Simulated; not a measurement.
Job for the program: R-PBE/def2-TZVPPD on CH3Cl (SMILES CCl) with ghost functions, monomers drawn apart or pushed together. Files ending in .json are basis or fitting sets from the Basis Set Exchange.

Input:
```yaml
crystal:
  periodic: [false, false, false]
  atoms:
    - {symbol: C, position_ang: [-0.17954021, 1.06221403, 5.30719019]}
    - {symbol: Cl, position_ang: [1.29916694, 0.03939332, 5.17799993]}
    - {symbol: H, position_ang: [0.05836368, 1.91276628, 5.93807941]}
    - {symbol: H, position_ang: [-0.44581883, 1.37872756, 4.30334699]}
    - {symbol: H, position_ang: [-0.96380998, 0.45859164, 5.75301243]}
basis:
  gaussian:
    orbitals: def2-TZVPPD.json
    ghost_atoms:
      - {symbol: C, position_ang: [-0.52141351, -0.45723633, -0.31723253]}
      - {symbol: O, position_ang: [0.13506184, 0.73318891, 0.09352911]}
      - {symbol: H, position_ang: [0.16233157, -1.15025171, -0.81906902]}
      - {symbol: H, position_ang: [-1.29800949, -0.16694498, -1.02376065]}
      - {symbol: H, position_ang: [-0.99145332, -0.97866530, 0.52415896]}
      - {symbol: H, position_ang: [0.79730805, 0.49673211, 0.75477894]}
hamiltonian:
  xc: {name: PBE}
scf: {lower_state_search: off}
```

Program output:

```
WARN dft: RAYON_NUM_THREADS=1 ignored (pool sized by the plan → 1); use --threads N
Functional definition: PBE
these checks for a lower state are left out or cut short: stability, starts, cluster_reference, orbital_swaps, neighbouring_geometries, increment
integrals: 0.18 GiB planned
1221 factors; their error is unknown
mean field: 1.28 GiB planned
mean field evaluation 1: about -13596.8593 eV, gradient 5.1e1 eV
mean field evaluation 2: about -13587.1806 eV, gradient 7.5e1 eV
mean field evaluation 4: about -13602.7595 eV, gradient 3.4e0 eV
mean field evaluation 8: about -13602.7825 eV, gradient 3.0e-2 eV
mean field evaluation 16: about -13602.7612 eV, gradient 1.5e-5 eV
mean field -13602.76117354 eV, -499.8922528450 hartree, gradient 4.3e-6 eV, S^2 0.000000; 0 other end points of the search recorded, 0 dependent functions left out
reference -13602.76122500 eV, -499.8922547360 hartree; 13, 13 occupied and 271, 271 virtual orbitals, 1221 factors
Total energy: -13602.76122500 eV, -499.8922547360 hartree
Checks for a lower state left out: stability, starts, cluster_reference, orbital_swaps, neighbouring_geometries, increment
```

The calculation finished and met its thresholds.

Cost: very roughly 4 core-seconds.
